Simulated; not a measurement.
Chalcopyrite CdSnP₂, treated with revPBE (PAW).

Input:

Input:
```yaml
crystal:
  lattice:
    - [-3.0531424758, 3.0531424758, 5.9770627456]
    - [3.0531424758, -3.0531424758, 5.9770627456]
    - [3.0531424758, 3.0531424758, -5.9770627456]
  atoms:
    - { symbol: Cd, position: [0.0, 0.0, 0.0] }
    - { symbol: Cd, position: [0.75, 0.25, 0.5] }
    - { symbol: Sn, position: [0.5, 0.5, 0.0] }
    - { symbol: Sn, position: [0.25, 0.75, 0.5] }
    - { symbol: P, position: [0.875, 0.8674769672, 0.4924769672] }
    - { symbol: P, position: [0.1325230328, 0.625, 0.0075230328] }
    - { symbol: P, position: [0.375, 0.3825230328, 0.5075230328] }
    - { symbol: P, position: [0.6174769672, 0.125, 0.9924769672] }
basis:
  ecutwfc: 520
  ecutrho_ratio: 4
  xc_grid: 2
kpoints:
  mp_grid: { grid: [8, 8, 8] }
hamiltonian:
  xc: revpbe
  dispersion: none
  pseudopotentials: { kind: paw }
scf:
  occupations: { method: fermi_dirac, width: 0.01 }
output:
  forces: true
  stress: true
  eigenvalues: true
relax:
  f_tol: 0.004
  escape_saddle: false
  max_steps: 80
  cell: { stress_tol: 0.02, fix: [volume] }
```

Excerpt of the program's output:

```
Relaxation: its limit of steps is 80 (relax.max_steps)
Crystal: 8 atoms, lattice volume = 222.865 Å³
Basis set: ecut = 520 eV, 5979 PW (Γ), exchange–correlation on 120×120×120 points (8 copies of the dense FFT grid, shifted against one another)
Bands: 53, of which v1, the nominal top of the filled ones, is band 44 counted from 1 (43 counted from 0)
Symmetry: 8 space group operations
Space group: I-42d (ITA 122), of the structure as read, at distance tolerance 6.1e-5 Å
k-points: 59 of 512 (time reversal used)
Functional: x = revpbe(κ = 1.245, μ = 0.2195149727645171), c = pbe(β = 0.06672455060314922)
SCF iter   1: F=—  HF=-31614.347403 eV  |F-HF|=—  |Δ(HF+E_count)|=         —  Δρ=1.93e-3  dr2=6.15e-3
SCF iter   2: F=—  HF=-31614.348386 eV  |F-HF|=—  |Δ(HF+E_count)|=   9.83e-4  Δρ=9.22e-4  dr2=1.61e-3
  ...
SCF 1 converged in 7 iterations: F = -31614.348622 eV  dr2 = 3.42e-8
Crystal: 8 atoms, lattice volume = 222.865 Å³
Initial density: handed on by an earlier stage of this run
SCF 2 converged in 5 iterations: F = -31614.349288 eV  dr2 = 4.22e-8
Crystal: 8 atoms, lattice volume = 222.865 Å³
SCF 3 converged in 4 iterations: F = -31614.349515 eV  dr2 = 4.02e-8
Crystal: 8 atoms, lattice volume = 222.865 Å³
SCF iter   4: F=—  HF=-31614.349515 eV  |F-HF|=—  |Δ(HF+E_count)|=   3.85e-9  Δρ=1.68e-7  dr2=1.02e-10
SCF iter   5: F=-31614.349515 eV  HF=-31614.349515 eV  |F-HF|=4.00e-11  |Δ(HF+E_count)|=  2.04e-10  Δρ=5.81e-8  dr2=9.43e-12
SCF 4 converged in 5 iterations: F = -31614.349515 eV  dr2 = 9.43e-12
SCF converged after 5 iterations
Free energy (F): -31614.349515 eV
Internal energy: -31614.349505 eV  (E = F + TS)
E sigma→0 (E₀):  -31614.349510 eV
Fermi energy:    6.553767 eV
--- Forces (eV/Å), atoms counted from 1 ---
  atom   1  Cd     0.00000000     0.00000000    -0.00000000
  atom   2  Cd     0.00000000    -0.00000000    -0.00000000
  atom   3  Sn     0.00000000     0.00000000    -0.00000000
  atom   4  Sn     0.00000000     0.00000000    -0.00000000
  atom   5  P     -0.00010103     0.00000000     0.00000000
  atom   6  P     -0.00000000     0.00010103     0.00000000
  atom   7  P      0.00010103    -0.00000000     0.00000000
  atom   8  P     -0.00000000    -0.00010103     0.00000000
--- Stress (GPa, compression-positive) ---
       -1.889618      -0.000000       0.000000
       -0.000000      -1.889618      -0.000000
        0.000000       0.000000      -1.893155
  P = ⅓ Tr σ = -1.8908 GPa (-18.908 kbar)
```

The cell is one volume of an energy–volume scan, off the minimum.

The PAW data were made under PBE.

Note: the relaxation could not lower the start's symmetry, so the cell can be a saddle point above a distorted one.

It cost around 4 core-minutes (rough) of CPU time.
